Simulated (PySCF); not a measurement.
**Cl5⁺ with other numerical set-ups**

Aim: see how much the energy and properties of Cl5⁺ depend on the numerical set-up.

Program: PySCF 2.14.0. Level of theory: method and basis as typed in the scripts. These are calculated values, not measurements.

2 further runs of the same task are left out: 2 that didn't finish.

**1. The starting structure**

Cl5⁺: 5 atoms, charge 1, spin multiplicity 1.

Bond lengths: Cl1–Cl2 2.213 Å, Cl1–Cl3 2.213 Å, Cl1–Cl4 2.213 Å, Cl1–Cl5 2.213 Å. Angles: Cl2–Cl1–Cl3 87.6°, Cl2–Cl1–Cl4 156.5°, Cl2–Cl1–Cl5 87.6°, Cl3–Cl1–Cl4 87.6°, Cl3–Cl1–Cl5 156.5°, Cl4–Cl1–Cl5 87.6°.

Geometry (Å):

| atom | x (Å) | y (Å) | z (Å) |
| --- | --- | --- | --- |
| Cl1 | 0.0000 | 0.0000 | 0.3612 |
| Cl2 | 2.1669 | 0.0000 | -0.0903 |
| Cl3 | 0.0000 | 2.1669 | -0.0903 |
| Cl4 | -2.1669 | 0.0000 | -0.0903 |
| Cl5 | 0.0000 | -2.1669 | -0.0903 |

**2. The base run**

Input file input.py:

```python
from pyscf import gto, dft

mol = gto.M(
    atom='Cl 0 0 0.3612; Cl 2.1669 0 -0.0903; Cl 0 2.1669 -0.0903; Cl -2.1669 0 -0.0903; Cl 0 -2.1669 -0.0903',
    basis='sto-3g',
    charge=1,
    spin=0,
    verbose=3,
)
mf = dft.UKS(mol, xc='b3lyp5')
mf = mf.density_fit(auxbasis='def2-universal-jkfit')
mf.kernel()
mf.analyze()
print('orbital energies (hartree):', [e[max(0, n-3):n+3].round(4) for e, n in zip(mf.mo_energy, mol.nelec)])
```

Launch:

```console
$ OMP_NUM_THREADS=1 python input.py
```

The log of the run:

```text
converged SCF energy = -2274.98342751617  <S^2> = 1.6255797e-10  2S+1 = 1
**** MO energy ****
                             alpha | beta                alpha | beta
MO #1   energy= -101.047717812881  | -101.047717852715  occ= 1 | 1
MO #2   energy= -100.775319450885  | -100.775319442287  occ= 1 | 1
MO #3   energy= -100.775318868916  | -100.775318860318  occ= 1 | 1
MO #4   energy= -100.775318085424  | -100.775318076827  occ= 1 | 1
MO #5   energy= -100.775310560338  | -100.775310551741  occ= 1 | 1
MO #6   energy= -9.81414700424395  | -9.81414705335856  occ= 1 | 1
MO #7   energy= -9.56429982950408  | -9.56429981838143  occ= 1 | 1
MO #8   energy= -9.56421431957033  | -9.56421430847156  occ= 1 | 1
MO #9   energy= -9.56421309429441  | -9.56421308319612  occ= 1 | 1
MO #10  energy= -9.56374824577098  | -9.56374823467588  occ= 1 | 1
MO #11  energy= -7.58876555553746  | -7.58876562200701  occ= 1 | 1
MO #12  energy= -7.58876555550017  | -7.58876562197036  occ= 1 | 1
MO #13  energy= -7.5771397073409   | -7.57713979739358  occ= 1 | 1
MO #14  energy= -7.34847459908769  | -7.34847452824269  occ= 1 | 1
MO #15  energy= -7.3484733425109   | -7.34847327166811  occ= 1 | 1
MO #16  energy= -7.34836121264404  | -7.34836114202605  occ= 1 | 1
MO #17  energy= -7.34820820927069  | -7.34820813847714  occ= 1 | 1
MO #18  energy= -7.32789301173047  | -7.32789303710519  occ= 1 | 1
MO #19  energy= -7.32778154832652  | -7.32778157361929  occ= 1 | 1
MO #20  energy= -7.32778035076002  | -7.32778037605     occ= 1 | 1
MO #21  energy= -7.32770619782447  | -7.32770622341871  occ= 1 | 1
MO #22  energy= -7.32760900574526  | -7.3276090017151   occ= 1 | 1
MO #23  energy= -7.32711154403231  | -7.32711154034838  occ= 1 | 1
MO #24  energy= -7.32711035186433  | -7.32711034817832  occ= 1 | 1
MO #25  energy= -7.32657597408994  | -7.32657597007229  occ= 1 | 1
MO #26  energy= -1.23517496952716  | -1.23517524383403  occ= 1 | 1
MO #27  energy= -1.0308619308147   | -1.03086188053624  occ= 1 | 1
MO #28  energy= -1.03086134401162  | -1.03086129373654  occ= 1 | 1
MO #29  energy= -0.98173478218745  | -0.981734687849409 occ= 1 | 1
MO #30  energy= -0.951825007480945 | -0.951825005168726 occ= 1 | 1
MO #31  energy= -0.747449788084453 | -0.747449825837583 occ= 1 | 1
MO #32  energy= -0.747449398203792 | -0.747449435961547 occ= 1 | 1
MO #33  energy= -0.709530734929933 | -0.709531140344706 occ= 1 | 1
MO #34  energy= -0.55573300350055  | -0.555732980176636 occ= 1 | 1
MO #35  energy= -0.523920855166131 | -0.523921006268488 occ= 1 | 1
MO #36  energy= -0.523920486684866 | -0.523920637772614 occ= 1 | 1
MO #37  energy= -0.523726133996153 | -0.523725600847121 occ= 1 | 1
MO #38  energy= -0.510202219320063 | -0.510202253464283 occ= 1 | 1
MO #39  energy= -0.510201894102096 | -0.510201928240613 occ= 1 | 1
MO #40  energy= -0.509749377762875 | -0.509749547115122 occ= 1 | 1
MO #41  energy= -0.508682094009808 | -0.508682166218462 occ= 1 | 1
MO #42  energy= -0.486413728981094 | -0.48641369962046  occ= 1 | 1
MO #43  energy= -0.445962285542745 | -0.445962051176408 occ= 0 | 0
MO #44  energy= -0.357962465545873 | -0.357962235556299 occ= 0 | 0
MO #45  energy= -0.357961941248234 | -0.357961711270723 occ= 0 | 0

To work with the spin densities directly, `use mulliken_meta_spin()` only printing them here.

 ** Mulliken spin pop alpha/beta on meta-lowdin orthogonal AOs **
 ** Mulliken Spin Density (per atom)  **
spin density of  0 Cl =     -0.00000
spin density of  1 Cl =      0.00000
spin density of  2 Cl =      0.00000
spin density of  3 Cl =      0.00000
spin density of  4 Cl =      0.00000
 ** Mulliken pop alpha/beta on meta-lowdin orthogonal AOs **
 ** Mulliken atomic charges   ( Nelec_alpha | Nelec_beta ) **
charge of  0Cl =      0.47326  (     8.26337      8.26337 )
charge of  1Cl =      0.13169  (     8.43416      8.43416 )
charge of  2Cl =      0.13168  (     8.43416      8.43416 )
charge of  3Cl =      0.13169  (     8.43416      8.43416 )
charge of  4Cl =      0.13168  (     8.43416      8.43416 )

WARN: System has nonzero charge 1; the dipole moment is origin-dependent.
Location of origin: [0. 0. 0.]

Dipole moment(X, Y, Z, Debye): -0.00001, -0.00000,  0.22570
orbital energies (hartree): [array([-0.5097, -0.5087, -0.4864, -0.446 , -0.358 , -0.358 ]), array([-0.5097, -0.5087, -0.4864, -0.446 , -0.358 , -0.358 ])]
```

Run time: 12 s. Hardware: 1 thread of Arm Neoverse N1, shared host; peak memory 0.28 GiB.

In short: E(SCF) = -2274.983428 Eh.

The dipole of an ion depends on the origin.

**3. Integration grid (20, 50)**

Edit 1 changes integration grid: default → (20, 50).

input.py: that of step 2 with these lines changed.

```diff
@@ -11,2 +11,3 @@
 mf = mf.density_fit(auxbasis='def2-universal-jkfit')
+mf.grids.atom_grid = (20, 50)
 mf.kernel()
```

Launch:

```console
$ OMP_NUM_THREADS=1 python input.py
```

The log of the run:

```text
converged SCF energy = -2275.1072976013  <S^2> = 3.1540992e-11  2S+1 = 1
**** MO energy ****
                             alpha | beta                alpha | beta
MO #1   energy= -101.064712155935  | -101.064712168231  occ= 1 | 1
MO #2   energy= -100.791286995861  | -100.791286994077  occ= 1 | 1
MO #3   energy= -100.791285329468  | -100.791285327684  occ= 1 | 1
MO #4   energy= -100.791282345904  | -100.79128234412   occ= 1 | 1
MO #5   energy= -100.791275967721  | -100.791275965937  occ= 1 | 1
MO #6   energy= -9.81609140555113  | -9.81609142238689  occ= 1 | 1
MO #7   energy= -9.56534740228082  | -9.56534739983514  occ= 1 | 1
MO #8   energy= -9.56526335533114  | -9.56526335288182  occ= 1 | 1
MO #9   energy= -9.56525917759204  | -9.56525917514492  occ= 1 | 1
MO #10  energy= -9.56479548200961  | -9.56479547957449  occ= 1 | 1
MO #11  energy= -7.59038372683971  | -7.5903837484733   occ= 1 | 1
MO #12  energy= -7.59038372675369  | -7.59038374838809  occ= 1 | 1
MO #13  energy= -7.57874114516568  | -7.57874116192035  occ= 1 | 1
MO #14  energy= -7.34913417011272  | -7.34913415999089  occ= 1 | 1
MO #15  energy= -7.34912988690218  | -7.34912987678427  occ= 1 | 1
MO #16  energy= -7.34902090230889  | -7.3490208916679   occ= 1 | 1
MO #17  energy= -7.34886650466349  | -7.34886649444591  occ= 1 | 1
MO #18  energy= -7.32866090496244  | -7.32866090512651  occ= 1 | 1
MO #19  energy= -7.3285518015021   | -7.3285518012396   occ= 1 | 1
MO #20  energy= -7.32854770753416  | -7.32854770727664  occ= 1 | 1
MO #21  energy= -7.32847520455879  | -7.3284752043105   occ= 1 | 1
MO #22  energy= -7.32834965540361  | -7.32834965484818  occ= 1 | 1
MO #23  energy= -7.32785400299808  | -7.32785400235102  occ= 1 | 1
MO #24  energy= -7.32784992768997  | -7.32784992704498  occ= 1 | 1
MO #25  energy= -7.32731625038761  | -7.3273162498346   occ= 1 | 1
MO #26  energy= -1.23488437228431  | -1.23488445548637  occ= 1 | 1
MO #27  energy= -1.03030915659206  | -1.03030915012485  occ= 1 | 1
MO #28  energy= -1.03030715531221  | -1.0303071488593   occ= 1 | 1
MO #29  energy= -0.98101543106459  | -0.981015409155194 occ= 1 | 1
MO #30  energy= -0.9510721880589   | -0.951072189425373 occ= 1 | 1
MO #31  energy= -0.746868875485287 | -0.746868925008331 occ= 1 | 1
MO #32  energy= -0.746867544006928 | -0.746867593537435 occ= 1 | 1
MO #33  energy= -0.709602860655414 | -0.709602917728781 occ= 1 | 1
MO #34  energy= -0.555109898479633 | -0.555109895997859 occ= 1 | 1
MO #35  energy= -0.523384006795863 | -0.523384078497955 occ= 1 | 1
MO #36  energy= -0.523376799022193 | -0.523376756286827 occ= 1 | 1
MO #37  energy= -0.523375535290425 | -0.523375492599732 occ= 1 | 1
MO #38  energy= -0.509463521016895 | -0.509463472510511 occ= 1 | 1
MO #39  energy= -0.509462405138336 | -0.509462356631322 occ= 1 | 1
MO #40  energy= -0.509062246673747 | -0.509062084457022 occ= 1 | 1
MO #41  energy= -0.508353801790481 | -0.508353947503631 occ= 1 | 1
MO #42  energy= -0.485648421980306 | -0.485648417586824 occ= 1 | 1
MO #43  energy= -0.44537759856866  | -0.445377434644961 occ= 0 | 0
MO #44  energy= -0.357295877281835 | -0.357295937922406 occ= 0 | 0
MO #45  energy= -0.357294088961675 | -0.357294149606462 occ= 0 | 0

To work with the spin densities directly, `use mulliken_meta_spin()` only printing them here.

 ** Mulliken spin pop alpha/beta on meta-lowdin orthogonal AOs **
 ** Mulliken Spin Density (per atom)  **
spin density of  0 Cl =     -0.00000
spin density of  1 Cl =      0.00000
spin density of  2 Cl =      0.00000
spin density of  3 Cl =      0.00000
spin density of  4 Cl =      0.00000
 ** Mulliken pop alpha/beta on meta-lowdin orthogonal AOs **
 ** Mulliken atomic charges   ( Nelec_alpha | Nelec_beta ) **
charge of  0Cl =      0.47490  (     8.26255      8.26255 )
charge of  1Cl =      0.13126  (     8.43437      8.43437 )
charge of  2Cl =      0.13129  (     8.43435      8.43435 )
charge of  3Cl =      0.13126  (     8.43437      8.43437 )
charge of  4Cl =      0.13129  (     8.43436      8.43436 )

WARN: System has nonzero charge 1; the dipole moment is origin-dependent.
Location of origin: [0. 0. 0.]

Dipole moment(X, Y, Z, Debye):  0.00001,  0.00001,  0.22985
orbital energies (hartree): [array([-0.5091, -0.5084, -0.4856, -0.4454, -0.3573, -0.3573]), array([-0.5091, -0.5084, -0.4856, -0.4454, -0.3573, -0.3573])]
```

Wall time 3.2 s (1 thread of Arm Neoverse N1, shared host).

The integration grid ((20, 50)) was meant as a poor choice, so the numbers below may not describe Cl5⁺ as the base run means it. Outcome: E(SCF) = -2275.107298 Eh (-3.3707 eV from the base).

**4. Cartesian functions on**

Edit 2 changes Cartesian functions: off → on.

input.py: that of step 2 with these lines changed.

```diff
@@ -7,2 +7,3 @@
     spin=0,
+    cart=True,
     verbose=3,
```

Launch:

```console
$ OMP_NUM_THREADS=1 python input.py
```

The log of the run:

```text
converged SCF energy = -2274.98273465341  <S^2> = 3.6799008e-10  2S+1 = 1
**** MO energy ****
                             alpha | beta                alpha | beta
MO #1   energy= -101.04758434827   | -101.047584386507  occ= 1 | 1
MO #2   energy= -100.775193500384  | -100.775193488132  occ= 1 | 1
MO #3   energy= -100.77519319729   | -100.77519319493   occ= 1 | 1
MO #4   energy= -100.775193007497  | -100.775192995447  occ= 1 | 1
MO #5   energy= -100.775185058558  | -100.775185049686  occ= 1 | 1
MO #6   energy= -9.81412853330992  | -9.81412857986613  occ= 1 | 1
MO #7   energy= -9.56428847912157  | -9.56428846756174  occ= 1 | 1
MO #8   energy= -9.56420238230614  | -9.56420236211436  occ= 1 | 1
MO #9   energy= -9.56420233888796  | -9.56420233602194  occ= 1 | 1
MO #10  energy= -9.56373689340808  | -9.56373688187496  occ= 1 | 1
MO #11  energy= -7.58875789496641  | -7.5887579591796   occ= 1 | 1
MO #12  energy= -7.58875789464321  | -7.58875795888415  occ= 1 | 1
MO #13  energy= -7.57713245568635  | -7.57713255017797  occ= 1 | 1
MO #14  energy= -7.34847370427703  | -7.3484736052829   occ= 1 | 1
MO #15  energy= -7.34847364638876  | -7.34847358961347  occ= 1 | 1
MO #16  energy= -7.3483609115723   | -7.34836083429027  occ= 1 | 1
MO #17  energy= -7.34820791546187  | -7.34820783770277  occ= 1 | 1
MO #18  energy= -7.32789274506318  | -7.32789277583554  occ= 1 | 1
MO #19  energy= -7.32778070216782  | -7.32778072274352  occ= 1 | 1
MO #20  energy= -7.32778065715706  | -7.32778069846472  occ= 1 | 1
MO #21  energy= -7.32770593113001  | -7.32770596243799  occ= 1 | 1
MO #22  energy= -7.32760843905231  | -7.32760843465977  occ= 1 | 1
MO #23  energy= -7.32711040113094  | -7.32711039302628  occ= 1 | 1
MO #24  energy= -7.32711036264936  | -7.32711036293001  occ= 1 | 1
MO #25  energy= -7.32657540216429  | -7.32657539778528  occ= 1 | 1
MO #26  energy= -1.23517015054705  | -1.23517041587443  occ= 1 | 1
MO #27  energy= -1.0308594957011   | -1.03085942388912  occ= 1 | 1
MO #28  energy= -1.03085942148509  | -1.03085938343242  occ= 1 | 1
MO #29  energy= -0.981733202794011 | -0.981733106575816 occ= 1 | 1
MO #30  energy= -0.951824575136725 | -0.951824571546258 occ= 1 | 1
MO #31  energy= -0.74744715851251  | -0.747447157621738 occ= 1 | 1
MO #32  energy= -0.747447107616777 | -0.747447129174146 occ= 1 | 1
MO #33  energy= -0.709528137388983 | -0.709528573782476 occ= 1 | 1
MO #34  energy= -0.555733577485844 | -0.555733551890242 occ= 1 | 1
MO #35  energy= -0.523921337297753 | -0.52392153817565  occ= 1 | 1
MO #36  energy= -0.523921256339109 | -0.523921478447778 occ= 1 | 1
MO #37  energy= -0.523726635210235 | -0.523725961192167 occ= 1 | 1
MO #38  energy= -0.510201422567814 | -0.510201506782217 occ= 1 | 1
MO #39  energy= -0.510201402508557 | -0.510201467989988 occ= 1 | 1
MO #40  energy= -0.509749680957536 | -0.509749987264664 occ= 1 | 1
MO #41  energy= -0.508681040871426 | -0.508681033171743 occ= 1 | 1
MO #42  energy= -0.48641297847189  | -0.486412947042711 occ= 1 | 1
MO #43  energy= -0.445966930162525 | -0.445966757457204 occ= 0 | 0
MO #44  energy= -0.357965781786106 | -0.357965450349659 occ= 0 | 0
MO #45  energy= -0.357965696494764 | -0.357965395199667 occ= 0 | 0

To work with the spin densities directly, `use mulliken_meta_spin()` only printing them here.

 ** Mulliken spin pop alpha/beta on meta-lowdin orthogonal AOs **
 ** Mulliken Spin Density (per atom)  **
spin density of  0 Cl =     -0.00000
spin density of  1 Cl =      0.00000
spin density of  2 Cl =     -0.00000
spin density of  3 Cl =      0.00000
spin density of  4 Cl =     -0.00000
 ** Mulliken pop alpha/beta on meta-lowdin orthogonal AOs **
 ** Mulliken atomic charges   ( Nelec_alpha | Nelec_beta ) **
charge of  0Cl =      0.47326  (     8.26337      8.26337 )
charge of  1Cl =      0.13169  (     8.43416      8.43416 )
charge of  2Cl =      0.13169  (     8.43416      8.43416 )
charge of  3Cl =      0.13168  (     8.43416      8.43416 )
charge of  4Cl =      0.13169  (     8.43416      8.43416 )

WARN: System has nonzero charge 1; the dipole moment is origin-dependent.
Location of origin: [0. 0. 0.]

Dipole moment(X, Y, Z, Debye):  0.00003,  0.00000,  0.22572
orbital energies (hartree): [array([-0.5097, -0.5087, -0.4864, -0.446 , -0.358 , -0.358 ]), array([-0.5097, -0.5087, -0.4864, -0.446 , -0.358 , -0.358 ])]
```

Wall time 13 s (1 thread of Arm Neoverse N1, shared host).

This run: E(SCF) = -2274.982735 Eh (+0.0189 eV from the base).

**5. All runs together**

| run | E(SCF) (hartree) | from base (eV) | gap (eV) | functions |
| --- | --- | --- | --- | --- |
| base | -2274.983428 | 0 | 1.10 | 45 |
| integration grid (20, 50) (poor choice) | -2275.107298 | -3.3707 | 1.09 | 45 |
| Cartesian functions on | -2274.982735 | +0.0189 | 1.10 | n/a |

Wall time on 1 thread of Arm Neoverse N1, shared host, start-up included: base 12 s; integration grid (20, 50) (poor choice) 3.2 s; Cartesian functions on 13 s.

The largest comparable shift of the SCF energy, -3.371 eV, comes with the run “integration grid (20, 50)”. Rows marked «poor choice» come from settings spoiled on purpose.
